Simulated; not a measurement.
Input file:

```yaml
crystal:
  periodic: [false, false, false]
  atoms:
    - {symbol: B, position_ang: [0.000000, -0.081258, -2.046822]}
    - {symbol: Al, position_ang: [0.000000, 0.149822, -0.069340]}
    - {symbol: B, position_ang: [0.000000, -0.068564, 2.116162]}
basis:
  gaussian: {orbitals: cc-pVDZ}
total_charge: 1
magnetization: {spin_polarized: false, initial_magnetization: 4}
correlation: {method: fic_nevpt4_sd, electrons: outside_noble_gas, active_space: {window: {electrons: 8, orbitals: 12}, shells: [{species: Al, l: s, shell: 3}, {species: Al, l: p, shell: 3}, {species: B, l: s, shell: 2}, {species: B, l: p, shell: 2}]}}
```

```sh
$ dft run in.yaml --threads 2 --pin off --events-out ev --progress --plain --max-ram 24576MiB --backend cuda --devices 0, --max-vram 18GiB
```

Log:

```
830 factors; integrals over basis functions are off by at most 1.5e-7 eV
mean field evaluation 1: about -7909.2707 eV, gradient 9.3e0 eV
mean field evaluation 2: about -7909.4161 eV, gradient 9.4e0 eV
mean field evaluation 4: about -7910.8904 eV, gradient 3.6e0 eV
mean field evaluation 8: about -7911.1743 eV, gradient 5.4e-1 eV
mean field evaluation 16: about -7911.1886 eV, gradient 9.1e-2 eV
mean field evaluation 32: about -7903.0572 eV, gradient 1.6e1 eV
mean field evaluation 64: about -7911.8690 eV, gradient 1.1e-2 eV
mean field evaluation 96: about -7911.9997 eV, gradient 3.0e-2 eV
mean field evaluation 128: about -7911.8905 eV, gradient 2.1e-1 eV
mean field evaluation 160: about -7911.9696 eV, gradient 4.7e-1 eV
mean field evaluation 192: about -7911.9450 eV, gradient 1.5e0 eV
mean field evaluation 224: about -7912.0009 eV, gradient 4.5e-3 eV
mean field evaluation 256: about -7911.8710 eV, gradient 1.1e-3 eV
mean field evaluation 288: about -7911.8690 eV, gradient 1.1e-2 eV
mean field evaluation 320: about -7911.1894 eV, gradient 3.2e-2 eV
mean field evaluation 352: about -7911.9656 eV, gradient 1.0e0 eV
mean field evaluation 384: about -7912.0007 eV, gradient 2.4e-3 eV
mean field evaluation 416: about -7911.9968 eV, gradient 3.9e-1 eV
mean field -7912.00097078 eV, -290.7606727293 hartree, gradient 5.0e-6 eV, S^2 6.000000; 20 other end points of the search recorded, 0 dependent functions left out
reference -7912.00097078 eV, -290.7606727293 hartree; 13, 9 occupied and 33, 37 virtual orbitals, 830 factors
state -7914.23094089 eV, -290.8426226194 hartree
state -7914.23094089 eV, -290.8426226194 hartree; corrected -7916.14162784 eV, -290.9128390697 hartree
Total energy: -7916.14162784 eV, -290.9128390697 hartree
Checks for a lower state left out: starts, orbital_swaps
```

Natural occupations: 1.9464 1.9089 1.0029 0.9782 0.8871 0.8869 0.1358 0.1355 0.0602 0.0227 0.0225 0.0130.

Ran on 2 threads of AMD EPYC 7R13 with a shared H100 80 GB, shared host: 12 s wall, 1.1 GiB peak host memory.
